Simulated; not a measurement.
A nudged elastic band was laid between two geometries of H2 + H6Si2 (10 atoms, charge 0, multiplicity 1).

The calculation used RKS PBE-D4/6-31G*.

```yaml
movable_images: 5
climbing_image: yes
spring: 5.0 eV/Å²
optimiser: quadratic models (default)
start_path: through a guess of the saddle point
force_threshold: 0.05 eV/Å
iteration_limit: 60
end_points: relaxed
```

Image 0:

```xyz
10
Properties=species:S:1:pos:R:3
Si 0.419 -0.024 0.142
Si 0.377 -0.017 2.490
H -1.022 -0.213 2.999
H 1.234 -1.122 3.035
H 0.893 1.288 3.025
H 1.827 0.143 -0.353
H -0.411 1.099 -0.409
H -0.119 -1.319 -0.392
H -3.317 0.151 0.567
H -3.012 0.016 1.239
```

Image 6:

```xyz
10
Properties=species:S:1:pos:R:3
Si -0.425 0.159 -0.815
Si -0.202 -0.160 3.284
H -0.634 -0.539 4.668
H 0.813 -1.145 2.791
H 0.400 1.212 3.307
H 0.534 0.828 0.123
H -0.031 0.468 -2.230
H -0.384 -1.322 -0.598
H -1.812 0.666 -0.558
H -1.391 -0.169 2.372
```

Q: What changes between the two ends?

A: Bonds broken: Si1–Si2, H9–H10. Bonds formed: Si1–H9, Si2–H10. H2 + H6Si2 becomes H4Si + H4Si.

Q: What energy profile does the band end with?

A: It converged. The highest image is number 3 of 0 to 6, 290.8 kJ/mol above the first end and 296.5 kJ/mol above the last; the last end lies 5.7 kJ/mol below the first. Neighbouring images differ by up to 2.4 eV, so the band resolves the path poorly. A vibrational analysis at the climbing image gives one clearly imaginary mode, 1629i cm⁻¹: a first-order saddle point. The orbitals stay closed-shell, which can raise the energy where a bond breaks towards radicals; this wasn't checked here.

| image | path coordinate (Å) | energy (kJ/mol) | Si1–Si2 (Å) | H9–H10 (Å) | Si1–H9 (Å) |
| --- | --- | --- | --- | --- | --- |
| 0 | 0.00 | 0.0 | 2.35 | 0.75 | 3.76 |
| 1 | 0.96 | 5.3 | 2.35 | 0.75 | 3.01 |
| 2 | 1.92 | 65.1 | 2.39 | 0.76 | 2.37 |
| 3 | 2.88 | 290.8 | 2.66 | 1.16 | 1.72 |
| 4 | 4.12 | 54.8 | 3.32 | 1.79 | 1.50 |
| 5 | 5.36 | -3.1 | 3.95 | 2.52 | 1.50 |
| 6 | 6.59 | -5.7 | 4.12 | 3.08 | 1.50 |

Q: What is the geometry of the highest image?

A: 
```xyz
10
Properties=species:S:1:pos:R:3
Si -0.303 0.036 -0.002
Si -0.094 -0.024 2.649
H -1.111 -0.168 3.752
H 0.869 -1.172 2.708
H 0.643 1.270 2.821
H 1.206 0.163 0.283
H -0.581 1.317 -0.741
H -0.401 -1.323 -0.631
H -1.997 -0.060 0.268
H -1.364 -0.038 1.236
```

Run time: 100 s on 1 thread of AMD EPYC 9R45 96-Core Processor (Zen 5) (shared host), peak memory 0.12 GiB.
